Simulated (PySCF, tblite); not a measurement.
# C4H9N: changes of charge, part 2 of 3

tblite 0.8.0 and PySCF 2.14.0. Atoms count from 0.

### 8 Optimising the geometry with GFN2-xTB

This step treats C4H9N+ (doublet), labelled `[CH2][C+](C)CN` (the label fixes atoms and charge, not where charge and spin sit).

The job: settings as JSON, then the geometry in Å.

```
{"job": {"kind": "relax", "xc": "GFN2-xTB", "basis": "xTB"}, "charge": 1, "multiplicity": 2}
C     -0.916700     1.399800    -0.664900
C     -0.471000     0.236300    -0.260700
C     -1.275400    -0.777100     0.511500
C      0.970600    -0.154700    -0.509100
N      1.657900    -0.460000     0.769400
H     -1.983700     1.698400    -0.498800
H     -0.293700     2.119100    -1.207900
H     -2.281500    -0.370200     0.746900
H     -0.774800    -1.066600     1.438500
H     -1.419300    -1.696100    -0.078400
H      0.967800    -1.100500    -1.097100
H      1.445000     0.603200    -1.115200
H      1.783100     0.405100     1.304900
H      2.593500    -0.841000     0.570700
```

What it wrote:

```text
step      E/eV     max force
  0    -422.63184    3.270
  1    -422.80138    2.084
  2    -422.86883    0.868
  3    -422.90466    0.482
  4    -422.92203    0.423
  5    -422.93393    0.277
  6    -422.93955    0.299
  7    -422.94603    0.255
  8    -422.95058    0.184
  9    -422.95499    0.152
 10    -422.96002    0.209
 11    -422.96534    0.241
 12    -422.96915    0.144
 13    -422.97130    0.108
 14    -422.97298    0.098
 15    -422.97510    0.153
 16    -422.97726    0.158
 17    -422.97882    0.095
 18    -422.97992    0.086
 19    -422.98115    0.106
 20    -422.98284    0.151
 21    -422.98430    0.177
 22    -422.98611    0.122
 23    -422.98750    0.094
 24    -422.98959    0.141
 25    -422.99091    0.179
 26    -422.99301    0.179
 27    -422.99450    0.134
 28    -422.99611    0.104
 29    -422.99746    0.107
 30    -422.99865    0.110
 31    -422.99969    0.123
 32    -423.00107    0.146
 33    -423.00323    0.177
 34    -423.00600    0.187
 35    -423.00863    0.138
 36    -423.01082    0.131
 37    -423.01314    0.157
 38    -423.01633    0.245
 39    -423.02110    0.244
 40    -423.02577    0.151
 41    -423.02801    0.186
 42    -423.02959    0.181
 43    -423.03174    0.146
 44    -423.03601    0.108
 45    -423.03743    0.151
 46    -423.03899    0.119
 47    -423.04163    0.125
 48    -423.04391    0.118
 49    -423.04643    0.104
 50    -423.04830    0.146
 51    -423.05071    0.157
 52    -423.05363    0.180
 53    -423.05686    0.135
 54    -423.05915    0.113
 55    -423.06158    0.119
 56    -423.06379    0.158
 57    -423.06597    0.183
 58    -423.06798    0.132
 59    -423.07028    0.122
 60    -423.07190    0.113
 61    -423.07378    0.129
 62    -423.07618    0.139
 63    -423.07943    0.133
 64    -423.08368    0.297
 65    -423.06428    0.706
 66    -423.08924    0.171
 67    -423.09223    0.164
 68    -423.09505    0.582
 69    -423.10257    0.183
 70    -423.10643    0.164
 71    -423.10764    0.878
 72    -423.11874    0.326
 73    -423.12375    0.214
 74    -423.13593    0.463
 75    -423.14640    0.469
 76    -423.16294    0.398
 77    -423.16406    0.889
 78    -423.17822    0.183
 79    -423.18366    0.486
 80    -423.19182    0.386
 81    -423.19925    0.725
 82    -423.21053    0.502
 83    -423.21726    0.249
 84    -423.22235    0.225
 85    -423.22653    0.264
 86    -423.22603    0.501
 87    -423.23102    0.239
 88    -423.23259    0.173
 89    -423.23401    0.179
 90    -423.23631    0.101
 91    -423.23747    0.098
 92    -423.23977    0.120
 93    -423.24126    0.091
 94    -423.24285    0.104
 95    -423.24406    0.098
 96    -423.24526    0.099
 97    -423.24618    0.124
 98    -423.24690    0.114
 99    -423.24764    0.110
100    -423.24853    0.078
101    -423.24932    0.055
102    -423.24986    0.056
103    -423.25028    0.059
104    -423.25089    0.087
105    -423.25176    0.081
106    -423.25291    0.103
107    -423.25410    0.089
108    -423.25515    0.063
109    -423.25596    0.077
110    -423.25656    0.067
111    -423.25690    0.068
112    -423.25725    0.039
113    -423.25754    0.040
114    -423.25768    0.037
115    -423.25796    0.042
116    -423.25827    0.050
117    -423.25864    0.045
118    -423.25889    0.029
119    -423.25903    0.024
120    -423.25912    0.020
121    -423.25919    0.021
122    -423.25925    0.014
123    -423.25928    0.013
124    -423.25929    0.008
125    -423.23415    1.354
126    -423.25643    0.497
127    -423.25946    0.135
128    -423.26015    0.068
129    -423.26042    0.054
130    -423.26055    0.026
131    -423.26062    0.022
132    -423.26069    0.030
133    -423.26076    0.033
134    -423.26082    0.020
135    -423.26087    0.023
136    -423.26091    0.021
137    -423.26095    0.022
138    -423.26099    0.016
139    -423.26101    0.010
140    -423.26103    0.008
```

Relaxation path: (not every step is listed)

```tsv
step	energy from step 0 (eV)	largest force (eV/Å)
0	0.0000	3.2699
1	-0.1695	2.0841
2	-0.2370	0.8679
3	-0.2728	0.4820
4	-0.2902	0.4235
5	-0.3021	0.2765
6	-0.3077	0.2991
7	-0.3142	0.2552
8	-0.3187	0.1842
20	-0.3510	0.1507
32	-0.3692	0.1460
44	-0.4042	0.1075
56	-0.4319	0.1578
68	-0.4632	0.5816
80	-0.5600	0.3862
92	-0.6079	0.1196
104	-0.6191	0.0871
116	-0.6264	0.0502
128	-0.6283	0.0683
135	-0.6290	0.0234
136	-0.6291	0.0206
137	-0.6291	0.0218
138	-0.6291	0.0161
139	-0.6292	0.0105
140	-0.6292	0.0081
```

Close pairs (by a distance rule), those that changed most:

```tsv
bond	before (Å)	after (Å)	change (Å)
C3–N4	1.483	1.398	-0.085
C0–H5	1.120	1.077	-0.043
C0–C1	1.310	1.353	+0.043
C1–C2	1.507	1.479	-0.028
C2–H7	1.111	1.086	-0.025
C3–H11	1.080	1.105	+0.025
C1–C3	1.514	1.491	-0.023
N4–H13	1.030	1.008	-0.022
```

The final coordinates are the input of the step that follows.

### 9 Harmonic vibrations with GFN2-xTB

The job: settings as JSON, then the geometry in Å.

```
{"job": {"kind": "ir", "xc": "GFN2-xTB", "basis": "xTB"}, "charge": 1, "multiplicity": 2}
C     -1.061546     1.196067    -1.018223
C     -0.433230     0.298178    -0.224980
C     -1.139052    -0.468236     0.824228
C      1.031203     0.086330    -0.410087
N      1.659869    -0.802078     0.467527
H     -2.108082     1.417307    -0.892734
H     -0.548718     1.735704    -1.797386
H     -2.184295    -0.181321     0.885627
H     -0.665190    -0.303449     1.794249
H     -1.095446    -1.540749     0.621948
H      1.175657    -0.222065    -1.470030
H      1.554403     1.059195    -0.381285
H      1.134824    -1.525071     0.933175
H      2.659729    -0.917865     0.417214
```

What it wrote:

```text
mode    cm-1     km/mol
  1      86.5      1.01
  2     121.0     34.86
  3     236.2      1.16
  4     275.1      1.84
  5     373.9    201.36
  6     399.4     49.22
  7     407.4      1.99
  8     495.9      5.37
  9     559.9      4.24
 10     732.7     15.34
 11     820.0      1.28
 12     908.3     24.46
 13     939.7      4.73
 14     972.4     23.64
 15     987.8     31.25
 16    1026.7     17.15
 17    1070.1     12.08
 18    1197.1    114.29
 19    1244.5     22.55
 20    1301.5    116.33
 21    1324.6     15.16
 22    1367.4     44.39
 23    1372.1     33.39
 24    1417.6     65.04
 25    1421.7     33.87
 26    1449.2     11.47
 27    1579.7     86.23
 28    2704.1     17.60
 29    2838.4     15.60
 30    2974.5      0.22
 31    2993.5     11.08
 32    3077.5      1.84
 33    3106.3     12.73
 34    3141.6      4.83
 35    3440.1    195.05
 36    3498.0     57.64
ZPE 310.206  H(298)-E 331.353  G(298)-E 230.477 kJ/mol  S 338.34 J/(mol K)
```

The strongest bands and the atoms that carry them (share of the mass-weighted mode):

```tsv
cm⁻¹	km/mol	atoms
374	201.4	H13 57 %, N4 18 %, H12 18 %
399	49.2	C1 44 %, H10 10 %, H11 10 %
1197	114.3	C3 31 %, N4 23 %, H11 16 %, H10 11 %
1302	116.3	H11 35 %, H10 29 %, C3 15 %
1418	65.0	H13 24 %, H12 22 %, H7 19 %, H9 13 %
1580	86.2	C1 52 %, C0 35 %
3440	195.1	H12 51 %, H13 46 %
3498	57.6	H13 48 %, H12 43 %
```

### 10 Geometry optimisation at PBE0-D3(BJ)/def2-SVP

This step treats C₄H₉N+ (doublet), labelled `[CH2][C+](C)CN` (the label fixes atoms and charge, not where charge and spin sit).

Settings changed since step 9:

```diff
@@ -1,2 +1,2 @@
-{"job": {"kind": "ir", "xc": "GFN2-xTB", "basis": "xTB"}, "charge": 1, "multiplicity": 2}
+{"job": {"xc": "PBE0", "basis": "def2-SVP", "d3": "d3bj", "grid": 1, "kind": "geom"}, "charge": 1, "multiplicity": 2}
 C     -1.061546     1.196067    -1.018223
```

What it wrote:

```text
step   0  E = -211.85949738  max force = 0.013994
step   1  E = -211.86117343  max force = 0.003869
step   2  E = -211.86125250  max force = 0.001223
step   3  E = -211.86127507  max force = 0.000568
step   4  E = -211.86128240  max force = 0.000330
optimisation converged
```

Wall time 33 s (1 thread of Arm Neoverse V1, shared host); peak memory 0.49 GiB.

Relaxation path:

```tsv
step	energy from step 0 (eV)	largest force component (eV/Å)
0	0.0000	0.7196
1	-0.0456	0.1990
2	-0.0478	0.0629
3	-0.0484	0.0292
4	-0.0486	0.0170
```

Distances of close pairs at the start and the end, largest changes first:

```tsv
bond	before (Å)	after (Å)	change (Å)
C0–H6	1.078	1.094	+0.017
C0–H5	1.077	1.093	+0.016
C2–H8	1.092	1.106	+0.014
C2–H9	1.092	1.106	+0.014
C3–H10	1.113	1.127	+0.014
C3–H11	1.105	1.116	+0.011
C2–H7	1.086	1.096	+0.011
C0–C1	1.353	1.362	+0.009
```

The final coordinates are the input of the step that follows.

```tsv
at the end point	value
point group (found at 0.08 Å tolerance)	C1
rotational constants (GHz, main isotopes)	8.132, 3.938, 2.743
⟨S²⟩	0.761
```

### 11 Harmonic vibrations (C₄H₉N+ (doublet), [CH2][C+](C)CN): PBE0-D3(BJ)/def2-SVP

The job: settings as JSON, then the geometry in Å.

```
{"job": {"xc": "PBE0", "basis": "def2-SVP", "d3": "d3bj", "grid": 2, "kind": "hessian"}, "charge": 1, "multiplicity": 2}
C     -1.049960     1.232940    -0.995319
C     -0.442377     0.300661    -0.209556
C     -1.157894    -0.503969     0.810412
C      1.011620     0.083620    -0.406789
N      1.673089    -0.820968     0.417543
H     -2.115270     1.449983    -0.886790
H     -0.497752     1.798738    -1.751691
H     -2.220418    -0.240485     0.871674
H     -0.705444    -0.358004     1.809255
H     -1.089622    -1.584240     0.581629
H      1.143539    -0.222268    -1.483761
H      1.552826     1.059353    -0.418375
H      1.178059    -1.444673     1.049555
H      2.680104    -0.941222     0.346773
```

What it wrote:

```text
coarse grid: 10992 points
cycle   1  E = -211.8073578919  dE =  6.812e-01  |g| = 1.993e-01  |ddm| = 2.568e+00
cycle   2  E = -211.7541443783  dE =  5.321e-02  |g| = 3.622e-01  |ddm| = 6.902e-01
cycle   3  E = -211.8289348764  dE = -7.479e-02  |g| = 1.077e-01  |ddm| = 4.810e-01
cycle   4  E = -211.8341540541  dE = -5.219e-03  |g| = 2.881e-02  |ddm| = 1.098e-01
cycle   5  E = -211.8345809845  dE = -4.269e-04  |g| = 1.066e-02  |ddm| = 3.519e-02
cycle   6  E = -211.8346561128  dE = -7.513e-05  |g| = 4.898e-03  |ddm| = 1.377e-02
cycle   7  E = -211.8346862584  dE = -3.015e-05  |g| = 2.055e-03  |ddm| = 9.508e-03
cycle   8  E = -211.8346981940  dE = -1.194e-05  |g| = 1.304e-03  |ddm| = 7.450e-03
cycle   9  E = -211.8347013243  dE = -3.130e-06  |g| = 6.496e-04  |ddm| = 3.766e-03
final grid: 104176 points
cycle  10  E = -211.8613364035  dE = -3.262e-05  |g| = 4.854e-03  |ddm| = 2.427e-02
cycle  11  E = -211.8613329740  dE =  3.429e-06  |g| = 5.792e-03  |ddm| = 9.520e-03
cycle  12  E = -211.8613471073  dE = -1.413e-05  |g| = 1.775e-03  |ddm| = 5.742e-03
cycle  13  E = -211.8613489308  dE = -1.823e-06  |g| = 4.420e-04  |ddm| = 2.313e-03
cycle  14  E = -211.8613490353  dE = -1.045e-07  |g| = 2.089e-04  |ddm| = 4.337e-04
cycle  15  E = -211.8613490754  dE = -4.012e-08  |g| = 1.433e-04  |ddm| = 3.493e-04
cycle  16  E = -211.8613491004  dE = -2.497e-08  |g| = 5.608e-05  |ddm| = 3.475e-04
cycle  17  E = -211.8613491058  dE = -5.474e-09  |g| = 1.809e-05  |ddm| = 1.938e-04
cycle  18  E = -211.8613491064  dE = -5.546e-10  |g| = 8.652e-06  |ddm| = 7.208e-05
cycle  19  E = -211.8613491064  dE = -4.093e-11  |g| = 4.367e-06  |ddm| = 1.080e-05
converged SCF energy = -211.8613491064

mode    cm-1
  1      68.6
  2     142.9
  3     244.7
  4     255.7
  5     372.6
  6     410.5
  7     456.7
  8     521.4
  9     602.8
 10     731.4
 11     797.4
 12     959.8
 13     965.4
 14     982.1
 15    1012.5
 16    1051.8
 17    1115.3
 18    1191.7
 19    1237.3
 20    1288.7
 21    1360.0
 22    1405.8
 23    1430.3
 24    1435.1
 25    1461.4
 26    1600.5
 27    1638.5
 28    2827.1
 29    2958.0
 30    3021.4
 31    3092.7
 32    3175.9
 33    3197.1
 34    3291.4
 35    3562.8
 36    3698.5
ZPE 320.395  H(298)-E 341.242  G(298)-E 240.880 kJ/mol  S 336.62 J/(mol K)
```

Run time: 7.3 min. Hardware: 1 thread of Arm Neoverse V1, shared host; peak memory 1.9 GiB.

Zero-point energy 320.39 kJ/mol (xTB gave 310.21).

### 12 Single point (C₄H₉N): wB97X-D3(BJ)/ma-def2-TZVP

Geometry: PBE0-D3(BJ)/def2-SVP, that of another charge or spin state.

Settings changed since step 11:

```diff
@@ -1,2 +1,2 @@
-{"job": {"xc": "PBE0", "basis": "def2-SVP", "d3": "d3bj", "grid": 2, "kind": "hessian"}, "charge": 1, "multiplicity": 2}
+{"job": {"kind": "sp", "xc": "wB97X", "basis": "ma-def2-TZVP", "d3": "d3bj", "grid": 2}, "charge": 0, "multiplicity": 1}
 C     -1.049960     1.232940    -0.995319
```

What it wrote:

```text
coarse grid: 10992 points
cycle   1  E = -212.7246266434  dE =  6.538e-01  |g| = 3.354e-01  |ddm| = 2.655e+00
cycle   2  E = -212.7422820291  dE = -1.766e-02  |g| = 2.554e-01  |ddm| = 5.174e-01
cycle   3  E = -212.7547457421  dE = -1.246e-02  |g| = 3.694e-02  |ddm| = 1.588e-01
cycle   4  E = -212.7551451448  dE = -3.994e-04  |g| = 1.582e-02  |ddm| = 6.704e-02
cycle   5  E = -212.7552113513  dE = -6.621e-05  |g| = 3.851e-03  |ddm| = 2.113e-02
cycle   6  E = -212.7552172066  dE = -5.855e-06  |g| = 1.751e-03  |ddm| = 9.194e-03
final grid: 104176 points
cycle   7  E = -212.7373918992  dE = -4.818e-05  |g| = 3.442e-03  |ddm| = 6.877e-02
cycle   8  E = -212.7373928477  dE = -9.485e-07  |g| = 3.007e-03  |ddm| = 9.176e-03
cycle   9  E = -212.7373947536  dE = -1.906e-06  |g| = 3.629e-04  |ddm| = 2.076e-03
cycle  10  E = -212.7373947867  dE = -3.304e-08  |g| = 1.882e-04  |ddm| = 1.091e-03
cycle  11  E = -212.7373947953  dE = -8.656e-09  |g| = 3.152e-05  |ddm| = 2.497e-04
converged SCF energy = -212.7373947953
```

It took 11 s on 1 thread of Arm Neoverse V1, shared host; peak memory 0.75 GiB.

### 13 Single point (C4H9N+ (doublet), [CH2][C+](C)CN): wB97X-D3(BJ)/ma-def2-TZVP

Geometry: PBE0-D3(BJ)/def2-SVP.

Settings changed since step 12:

```diff
@@ -1,2 +1,2 @@
-{"job": {"kind": "sp", "xc": "wB97X", "basis": "ma-def2-TZVP", "d3": "d3bj", "grid": 2}, "charge": 0, "multiplicity": 1}
+{"job": {"kind": "sp", "xc": "wB97X", "basis": "ma-def2-TZVP", "d3": "d3bj", "grid": 2}, "charge": 1, "multiplicity": 2}
 C     -1.049960     1.232940    -0.995319
```

What it wrote:

```text
final grid: 104176 points
cycle   1  E = -212.4111504727  dE = -1.402e-02  |g| = 2.513e-01  |ddm| = 4.186e-01
cycle   2  E = -212.4060807977  dE =  5.070e-03  |g| = 2.706e-01  |ddm| = 2.858e-01
cycle   3  E = -212.4362794970  dE = -3.020e-02  |g| = 2.782e-02  |ddm| = 1.544e-01
cycle   4  E = -212.4367445415  dE = -4.650e-04  |g| = 7.543e-03  |ddm| = 2.490e-02
cycle   5  E = -212.4368581683  dE = -1.136e-04  |g| = 4.055e-03  |ddm| = 1.618e-02
cycle   6  E = -212.4369013858  dE = -4.322e-05  |g| = 2.756e-03  |ddm| = 8.321e-03
cycle   7  E = -212.4369263674  dE = -2.498e-05  |g| = 1.255e-03  |ddm| = 8.326e-03
cycle   8  E = -212.4369315041  dE = -5.137e-06  |g| = 5.832e-04  |ddm| = 4.414e-03
cycle   9  E = -212.4369323022  dE = -7.981e-07  |g| = 2.662e-04  |ddm| = 1.851e-03
cycle  10  E = -212.4369324297  dE = -1.275e-07  |g| = 1.548e-04  |ddm| = 6.528e-04
cycle  11  E = -212.4369324881  dE = -5.839e-08  |g| = 9.407e-05  |ddm| = 4.476e-04
cycle  12  E = -212.4369325270  dE = -3.889e-08  |g| = 7.412e-05  |ddm| = 3.515e-04
cycle  13  E = -212.4369325550  dE = -2.805e-08  |g| = 3.868e-05  |ddm| = 3.756e-04
cycle  14  E = -212.4369325691  dE = -1.412e-08  |g| = 2.505e-05  |ddm| = 3.002e-04
cycle  15  E = -212.4369325728  dE = -3.626e-09  |g| = 7.424e-06  |ddm| = 2.134e-04
converged SCF energy = -212.4369325728
```

Wall time 35 s (1 thread of Arm Neoverse V1, shared host); peak memory 0.81 GiB.

### 14 Single point (C4H9N): wB97X-D3(BJ)/ma-def2-TZVP in N,N-dimethylformamide

Geometry: PBE0-D3(BJ)/def2-SVP.

The job: settings as JSON, then the geometry in Å.

```
{"job": {"kind": "sp", "xc": "wB97X", "basis": "ma-def2-TZVP", "d3": "d3bj", "grid": 2, "solvent": "N,N-dimethylformamide"}, "charge": 0, "multiplicity": 1}
C     -0.932977     1.405911    -0.659610
C     -0.460246     0.227650    -0.237691
C     -1.292852    -0.769468     0.508338
C      0.973089    -0.169360    -0.488469
N      1.661109    -0.456137     0.758059
H     -1.972695     1.700134    -0.490039
H     -0.294155     2.113243    -1.196933
H     -2.292971    -0.379203     0.741916
H     -0.783831    -1.059738     1.439723
H     -1.409945    -1.693410    -0.083714
H      0.974705    -1.096497    -1.090209
H      1.453411     0.609952    -1.115078
H      1.794303     0.402804     1.288304
H      2.586033    -0.839115     0.579562
```

What it wrote:

```text
final grid: 104176 points
cycle   1  E = -212.7652394902  dE = -6.489e-04  |g| = 1.374e-02  |ddm| = 4.284e-01
cycle   2  E = -212.7653167368  dE = -7.725e-05  |g| = 8.985e-03  |ddm| = 1.211e-01
cycle   3  E = -212.7653379963  dE = -2.126e-05  |g| = 2.759e-03  |ddm| = 2.887e-02
cycle   4  E = -212.7653436648  dE = -5.669e-06  |g| = 1.088e-03  |ddm| = 3.046e-02
cycle   5  E = -212.7653443088  dE = -6.440e-07  |g| = 2.655e-04  |ddm| = 7.809e-03
cycle   6  E = -212.7653443591  dE = -5.030e-08  |g| = 8.838e-05  |ddm| = 9.438e-04
cycle   7  E = -212.7653443661  dE = -6.976e-09  |g| = 3.024e-05  |ddm| = 5.544e-04
converged SCF energy = -212.7653443661
```

It took 11 s on 1 thread of Arm Neoverse V1, shared host; peak memory 0.83 GiB.

[end of part 2 of 3]
